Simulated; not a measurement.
A nudged elastic band was laid between two geometries of CH2O3 (6 atoms, charge 0, multiplicity 1).

Computed with RKS PBE0-D4/cc-pVDZ.

```yaml
movable_images: 5
climbing_image: yes
spring: 5.0 eV/Å²
optimiser: quadratic models (default)
start_path: through a guess of the saddle point
force_threshold: 0.05 eV/Å
iteration_limit: 60
end_points: relaxed
```

First end point:

```xyz
6
Properties=species:S:1:pos:R:3
O -0.648 -0.875 0.743
C -0.049 -0.085 0.057
O 1.256 -0.126 -0.217
O -0.582 0.975 -0.554
H 1.587 -0.909 0.248
H -1.522 0.956 -0.323
```

Last end point:

```xyz
6
Properties=species:S:1:pos:R:3
O -0.792 -0.432 0.469
C 0.089 0.304 -0.244
O 1.311 -0.222 -0.164
O -0.182 1.290 -0.865
H 1.264 -1.012 0.395
H -1.649 0.008 0.363
```

Problem. Which bonds break or form, and what moves?

Solution. Bonds broken: O4–H6. Bonds formed: O1–H6.

Problem. Give the energies along the band, and the barrier.

Solution. The run converged. The highest image is number 3 of 0 to 6, 1.54 eV above the first end and 1.45 eV above the last; the last end lies 0.09 eV above the first. A vibrational analysis at the climbing image gives one clearly imaginary mode, 1886i cm⁻¹: a first-order saddle point. The orbitals stay closed-shell, which can raise the energy where a bond breaks towards radicals; this wasn't checked here.

```json
{"image": "0", "path coordinate (Å)": "0.00", "energy (eV)": "0.00", "O4–H6 (Å)": "0.97", "O1–H6 (Å)": "2.29"}
{"image": "1", "path coordinate (Å)": "0.28", "energy (eV)": "0.20", "O4–H6 (Å)": "0.98", "O1–H6 (Å)": "1.96"}
{"image": "2", "path coordinate (Å)": "0.56", "energy (eV)": "0.87", "O4–H6 (Å)": "1.06", "O1–H6 (Å)": "1.60"}
{"image": "3", "path coordinate (Å)": "0.85", "energy (eV)": "1.54", "O4–H6 (Å)": "1.30", "O1–H6 (Å)": "1.29"}
{"image": "4", "path coordinate (Å)": "1.13", "energy (eV)": "0.89", "O4–H6 (Å)": "1.63", "O1–H6 (Å)": "1.05"}
{"image": "5", "path coordinate (Å)": "1.42", "energy (eV)": "0.27", "O4–H6 (Å)": "1.99", "O1–H6 (Å)": "0.98"}
{"image": "6", "path coordinate (Å)": "1.70", "energy (eV)": "0.09", "O4–H6 (Å)": "2.30", "O1–H6 (Å)": "0.97"}
```

Problem. What is the geometry of the highest image?

Solution. 
```xyz
6
Properties=species:S:1:pos:R:3
O -0.800 -0.593 0.581
C 0.020 0.112 -0.096
O 1.300 -0.139 -0.218
O -0.552 1.097 -0.645
H 1.490 -0.940 0.293
H -1.415 0.399 0.039
```

Problem. What are the harmonic wavenumbers there?

Solution. 1886i, 531, 546, 730, 780, 1123, 1140, 1242, 1622, 1779, 2305, 3820 cm⁻¹.

The band took 7 iterations and about 60 core-seconds.

Time of the run: 63 s on 1 thread of Arm Neoverse V1 (shared host), peak memory 0.12 GiB.
